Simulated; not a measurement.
C$_{3}$H$_{5}$FO, SMILES `FC1COC1`. Total charge 0; spin multiplicity 1. The structure was optimised at the PBE0-D4/def2-TZVP level.

```xyz
10

F    -0.308   -0.285   -1.856
C    -0.540    0.029   -0.542
C     0.461    0.983    0.099
O     0.702    0.052    1.164
C    -0.028   -0.978    0.481
H    -1.589    0.311   -0.443
H     1.347    1.138   -0.527
H     0.087    1.942    0.464
H     0.631   -1.729    0.033
H    -0.764   -1.462    1.128
```

(1) What is the dipole moment at ωB97M-V/def2-TZVPP? (Best estimate.)

(2) And with PBE, r2SCAN, B3LYP? (An estimate is asked.)

(3) Give the Mulliken charges with ωB97M-V, B3LYP, r2SCAN in def2-TZVPP. (Best estimate.)

## Answers

(1) Computed: 1.11 D, with components (-1.07, 0.28, 0.09) D in this frame, pointing from negative to positive charge.

(2) Computed: PBE 1.04 D, r2SCAN 1.07 D, B3LYP 1.11 D.

(3) The calculation gave: 
```
atom  ωB97M-V  B3LYP  r2SCAN
  F1    -0.22  -0.24   -0.24
  C2     0.10   0.14    0.17
  C3     0.00   0.04    0.13
  O4    -0.31  -0.34   -0.35
  C5     0.00   0.04    0.13
  H6     0.08   0.07    0.02
  H7     0.09   0.08    0.04
  H8     0.09   0.08    0.03
  H9     0.09   0.08    0.04
 H10     0.09   0.08    0.03
```

B3LYP here is the variant with VWN-RPA as its local correlation; programs differ in this.

Wall times of runs on this molecule (10 atoms): PBE0-D4/def2-TZVPP single point, 1.6 s; wB97M-V/def2-TZVPP single point, 6.5 s; PBE0-D4/def2-TZVP relaxation, 18 s. They ran on 4 threads of Arm Neoverse V2. The hosts were shared, so the times are rough. The program was a development build.
